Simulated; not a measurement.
hcp Os was calculated with PBE (plane waves, PAW).

Numerical settings: plane-wave cutoff 520 eV, 30×30×16 k mesh (along the axes of the cell as run), Fermi–Dirac smearing of 0.068 eV (width chosen automatically), no spin polarisation, scalar-relativistic PAW data made under PBE.

Computed at the level's own relaxed cell.

Hill averages of the elastic tensor: K = 397.5 GPa, G = 262.6 GPa. Volume 14.275 Å³/atom, mean atomic mass 190.230 u.

**Question.** Work out the density, the sound velocities of a polycrystal and the elastic Debye temperature, and Pugh's ratio at this level.

**Answer.** ρ = 1.66054 × 190.230/14.275 = 22.129 g/cm³. v_l = √[(K + 4G/3)/ρ] = 5.813 km/s and v_t = √(G/ρ) = 3.445 km/s. The mean follows from 3/v_m³ = 1/v_l³ + 2/v_t³: v_m = 3.816 km/s. Θ_D = (ħ/k_B) v_m (6π²/V)^(1/3) = 76.38 K Å s/km × 3.816 × 1.6068 Å⁻¹ = 468 K, counting all atoms of the cell. K/G = 1.51, to be set beside Pugh's rough bound of 1.75 between brittle and ductile metals.
